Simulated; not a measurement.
The first iterations of a band of C$_{3}$H$_{6}$S (10 atoms, charge 0, multiplicity 1).

Level of theory: RKS PBE0-D4/6-31G.

```
movable images  : 9
climbing image  : yes
spring          : 5.0 eV/Å²
optimiser       : quadratic models (default)
start path      : through a guess of the saddle point
force threshold : 0.05 eV/Å
iteration limit : 60
end points      : relaxed
```

Initial state:

```xyz
10
Properties=species:S:1:pos:R:3
C -0.554 1.048 0.050
C -0.203 -0.406 0.414
C 0.951 -0.901 -0.385
S 0.937 -2.188 -1.440
H -0.867 1.119 -0.995
H -1.373 1.408 0.680
H 0.304 1.714 0.196
H -1.067 -1.062 0.269
H 0.074 -0.447 1.479
H 1.880 -0.337 -0.265
```

Final state:

```xyz
10
Properties=species:S:1:pos:R:3
C -0.584 1.290 0.084
C 0.284 0.230 0.679
C 0.626 -0.930 0.112
S 0.133 -1.403 -1.583
H -1.145 0.913 -0.777
H -1.299 1.671 0.823
H 0.013 2.148 -0.256
H 0.090 -2.758 -1.358
H 0.690 0.429 1.671
H 1.275 -1.642 0.607
```

| iteration | highest image above the first end (eV) | largest band force component (eV/Å) |
| --- | --- | --- |
| 1 | 7.647 | 21.852 |
| 2 | 3.787 | 6.212 |
| 3 | 3.621 | 3.471 |
| 4 | 3.119 | 3.114 |
| 5 | 2.931 | 2.643 |

Problem. Does the band converge within its limit, and where does its top end?

Solution. It converged. It ended after 16 iterations with the highest image 2.865 eV above the first end. Beside the main top the profile has a ripple of under 15 meV (maxima at images 4, 8), which may be a very shallow well or noise. Neighbouring images differ by up to 2.1 eV, so the band resolves the path poorly. A vibrational analysis at the climbing image gives one clearly imaginary mode, 1967i cm⁻¹: a first-order saddle point. The orbitals stay closed-shell, which can raise the energy where a bond breaks towards radicals; this wasn't checked here. Limits of this set-up: no polarisation functions.

Time of the run: 5.8 min on 1 thread of Arm Neoverse V1 (shared host), peak memory 0.12 GiB.
